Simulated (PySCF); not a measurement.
Compound: C₃H₄FNO.
SMILES: `C=C(F)C(N)=O`

Torsions of this conformer, `[CH2:1]=[C:2]([F:3])[C:4]([NH2:5])=[O:6]`: C1–C2–C4–N5 179°, H–N5–C4–C2 180°, H–N5–C4–C2 0°.

The closed-shell ground state was solved at several levels (PySCF, density fitting, gas phase, non-relativistic). Isolated species at its PBE0-D3(BJ)/def2-SVP geometry (one conformer only).

| level | basis functions | HOMO (eV) | LUMO (eV) | gap (eV) | dipole (D) |
| --- | --- | --- | --- | --- | --- |
| PBE0/def2-SVPD | 158 | -7.93 | -1.32 | 6.61 | 2.41 |
| B3LYP/pcJ-1 | 202 | -7.54 | -1.34 | 6.20 | 2.41 |
| mPW1PW91/pcSseg-2 | 272 | -7.92 | -1.28 | 6.64 | 2.41 |

**Question.** What might PBE0/pcSseg-1 (122 basis functions) give for the same quantities?

**Answer.** HOMO -7.84 eV, LUMO -1.14 eV, gap 6.70 eV, dipole 2.40 D.

**Question.** Over all these levels, which gives the widest orbital gap and which the narrowest?

**Answer.** PBE0/pcSseg-1 (global hybrid, 25 % exact exchange) has the widest, 6.70 eV, and B3LYP/pcJ-1 (global hybrid, 20 % exact exchange) the narrowest, 6.20 eV. Functional and basis both differ between the two, so the spread mixes both effects.

**Question.** How far do the dipole and the HOMO energy spread over the levels?

**Answer.** The dipole runs from 2.40 to 2.41 D (mean 2.41 D) and the HOMO from -7.93 to -7.54 eV.

Wall times with 10 atoms in the input: PBE0/pcSseg-1 NMR shielding, 13 s; B3LYP/pcJ-1 indirect spin-spin coupling, 28 s; mPW1PW91/pcSseg-2 NMR shielding, 43 s; TDDFT PBE0/def2-SVPD, 2.7 min. They ran on one thread (processor not recorded). Each time covers all that its run computed.
